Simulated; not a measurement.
Compare A (`N#CC1CC1`) with its isomer B (`C=C1CC1=N`).

Program: an electronic-structure code. Geometries: PBE0-D4/def2-TZVP. ΔE: electronic, gas phase. CBS: MP2 limit from def2 TZ/QZ plus the TZ coupled-cluster correction, frozen cores. This one scheme is used for every species. DFT in def2-TZVPP. B3LYP here is the variant with VWN-RPA as its local correlation; programs differ in this. Each species was taken in one conformer, which may not be the lowest.

A:

```xyz
10

N    -1.9348    1.7078    1.0762
C    -1.1799    1.1524    0.4078
C    -0.2388    0.4551   -0.4138
C     1.0233   -0.0824    0.2140
C    -0.0450   -1.0268   -0.2084
H    -0.1710    0.8315   -1.4272
H     1.9241   -0.0154   -0.3815
H     1.1576    0.0957    1.2725
H    -0.6436   -1.4970    0.5602
H     0.1081   -1.6209   -1.0997
```

B:

Z-matrix (Å, degrees):
```
C
C 1 1.501
C 1 1.493 2 56.3
H 1 1.089 2 118.5 3 -107.1
H 1 1.089 2 118.5 3 107.1
C 2 1.319 1 146.7 3 -180.0
N 3 1.257 1 150.5 2 -180.0
H 6 1.084 2 120.7 1 180.0
H 6 1.085 2 121.5 1 -0.0
H 7 1.021 3 110.4 1 -0.0
```

**Question.** Which isomer does CCSD(T)/CBS put lower? Give the gap. (An estimate is asked.)

**Answer.** Computed: A, by 174.0 kJ/mol.

**Question.** Give E(B) − E(A) in kJ/mol with CCSD(T)/def2-TZVPP, B3LYP, MP2/def2-TZVPP, PBE-D4, r2SCAN-D4, BLYP-D4, CCSD(T)/def2-SVP. (Estimate.)

**Answer.** The program gave: CCSD(T)/def2-TZVPP 179.2, B3LYP 154.5, MP2/def2-TZVPP 195.5, PBE-D4 140.8, r2SCAN-D4 153.7, BLYP-D4 141.8, CCSD(T)/def2-SVP 182.4. None reverses the order clearly.

**Question.** Does the order hold for the free energy at 298.15 K (harmonic terms from PBE0-D4)? (Estimate.)

**Answer.** Computed: Yes: G(B) − G(A) = +167.6 kJ/mol, for one conformer each.

Largest T1 diagnostic: 0.013.

From r2SCAN to r2SCAN0 (25 % exact exchange), in def2-TZVPP and without D4, E(B) − E(A) moves by +10.0 kJ/mol. At CCSD(T), def2-SVP lies +8.4 kJ/mol from the extrapolated value and def2-TZVPP +5.2 kJ/mol.

Wall times of runs on species here (10 atoms): BLYP-D4/def2-TZVPP single point (2 runs), 1.1 to 2.3 s each; PBE-D4/def2-TZVPP single point (2 runs), 1.4 to 2.8 s each; CCSD(T)/def2-SVP single point (2 runs), 2.3 to 4.7 s each; r2SCAN-D4/def2-TZVPP single point (2 runs), 2.8 to 5 s each; CCSD(T)/def2-TZVPP single point (2 runs), 63 s to 1.9 min each; PBE0-D4/def2-TZVP vibrational analysis (2 runs), 76 s to 2.4 min each. They ran on 2 to 4 threads of Arm Neoverse V2. The hosts were shared, so the times are rough. The program was a development build.
